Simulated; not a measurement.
Input (CCSD(T)/aug-cc-pV(D+d)Z):
A basis named .json is the Basis Set Exchange file of that set.

Input:
```yaml
crystal:
  periodic: [false, false, false]
  atoms:
    - {symbol: S, position_ang: [0.00008847, 0.23160742, -0.44340035]}
    - {symbol: O, position_ang: [-0.00913114, 1.47909038, 0.36871709]}
    - {symbol: C, position_ang: [1.35685821, -0.79445686, 0.19502839]}
    - {symbol: C, position_ang: [-1.34932659, -0.80911957, 0.18682947]}
    - {symbol: H, position_ang: [1.25281814, -0.88687215, 1.27606774]}
    - {symbol: H, position_ang: [-2.27826206, -0.29833962, -0.06004470]}
    - {symbol: H, position_ang: [1.34325030, -1.77162955, -0.28833934]}
    - {symbol: H, position_ang: [2.28168311, -0.27363282, -0.04622945]}
    - {symbol: H, position_ang: [-1.32220226, -1.78607156, -0.29641485]}
    - {symbol: H, position_ang: [-1.25084331, -0.90043755, 1.26848240]}
basis:
  gaussian:
    orbitals: aug-cc-pV_D+d_Z.json
magnetization: {spin_polarized: false}
correlation: {method: ccsd_t, electrons: outside_noble_gas}
output: {forces: true}
```

Output:

```
Functional definition: HF
integrals: 0.47 GiB planned
1508 factors; integrals over basis functions are off by at most 1.1e-3 eV
mean field: 0.78 GiB planned
mean field evaluation 1: about -15005.2312 eV, gradient 4.4e1 eV
mean field evaluation 2: about -15005.3327 eV, gradient 4.4e1 eV
mean field evaluation 4: about -15009.6615 eV, gradient 5.8e0 eV
mean field evaluation 8: about -15009.7614 eV, gradient 3.5e-1 eV
mean field evaluation 16: about -15005.2316 eV, gradient 4.4e1 eV
mean field -15009.76192846 eV, -551.5985768888 hartree, gradient 3.0e-6 eV, S^2 0.000000; 0 other end points of the search recorded, 0 dependent functions left out
8 core orbitals not correlated
reference -15009.76192846 eV, -551.5985768888 hartree; 13, 13 occupied and 134, 134 virtual orbitals, 1508 factors
densities: 2.62 GiB planned
second order -17.90169825 eV of doubles, -0.00000000 eV of singles
coupled cluster: 1.38 GiB planned
cycle   1  -18.38007603 eV  change   -4.8e-1 eV  update   1.2e-1
cycle   2  -18.88752447 eV  change   -5.1e-1 eV  update   3.9e-2
cycle   3  -19.05034207 eV  change   -1.6e-1 eV  update   2.2e-2
cycle   4  -19.04947243 eV  change    8.7e-4 eV  update   6.0e-3
cycle   5  -19.04700908 eV  change    2.5e-3 eV  update   3.1e-3
cycle   6  -19.04736236 eV  change   -3.5e-4 eV  update   1.2e-3
cycle   7  -19.04730919 eV  change    5.3e-5 eV  update   5.0e-4
cycle   8  -19.04719198 eV  change    1.2e-4 eV  update   1.9e-4
cycle   9  -19.04720533 eV  change   -1.3e-5 eV  update   7.4e-5
cycle  10  -19.04724301 eV  change   -3.8e-5 eV  update   3.4e-5
cycle  11  -19.04720961 eV  change    3.3e-5 eV  update   1.8e-5
cycle  12  -19.04721151 eV  change   -1.9e-6 eV  update   8.0e-6
perturbative correction -0.70278435 eV, -0.0258268485 hartree
the calculation of the forces begins
Total energy: -15029.51192432 eV, -552.3243758496 hartree
Atom 0 at     0.000088     0.231607    -0.443400 Å, force     0.009818    -1.242324    -1.018887 eV/Å
Atom 1 at    -0.009131     1.479090     0.368717 Å, force    -0.010547     1.433074     0.918187 eV/Å
Atom 2 at     1.356858    -0.794457     0.195028 Å, force    -0.232399     0.134882    -0.093370 eV/Å
Atom 3 at    -1.349327    -0.809120     0.186829 Å, force     0.231485     0.137396    -0.091965 eV/Å
Atom 4 at     1.252818    -0.886872     1.276068 Å, force    -0.074566    -0.025932     0.505260 eV/Å
Atom 5 at    -2.278262    -0.298340    -0.060045 Å, force    -0.430903     0.240579    -0.119819 eV/Å
Atom 6 at     1.343250    -1.771630    -0.288339 Å, force    -0.029374    -0.449063    -0.244045 eV/Å
Atom 7 at     2.281683    -0.273633    -0.046229 Å, force     0.428989     0.245238    -0.117214 eV/Å
Atom 8 at    -1.322202    -1.786072    -0.296415 Å, force     0.035717    -0.448710    -0.243848 eV/Å
Atom 9 at    -1.250843    -0.900438     1.268482 Å, force     0.071780    -0.025139     0.505703 eV/Å
Dipole moment:     0.004797    -0.825919    -0.106269 e Å
```
